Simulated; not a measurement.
Spectroscopic constants of CN, multiplicity 2 (the spin of the measured ground state). The T1 diagnostic near the minimum is 0.088, so single-reference values are doubtful.

D_e counts from the fitted minimum to each atom's lowest state at the same level, without counterpoise.

Frozen-core correlation.

Run with an electronic-structure code. Each number belongs to the level named beside it.

PBE/def2-TZVPP gives 825.5 kJ/mol for the bond energy D_e.

Where do these levels fall relative to PBE: r2SCAN/def2-TZVPP, PBE0/def2-TZVPP, wB97M-V/def2-TZVPP, B2PLYP/def2-TZVPP.

r2SCAN/def2-TZVPP -80.5; PBE0/def2-TZVPP -78.5; wB97M-V/def2-TZVPP -90.1; B2PLYP/def2-TZVPP -74.5 kJ/mol. 0 of 4 lie above PBE; the widest gap is to wB97M-V/def2-TZVPP.
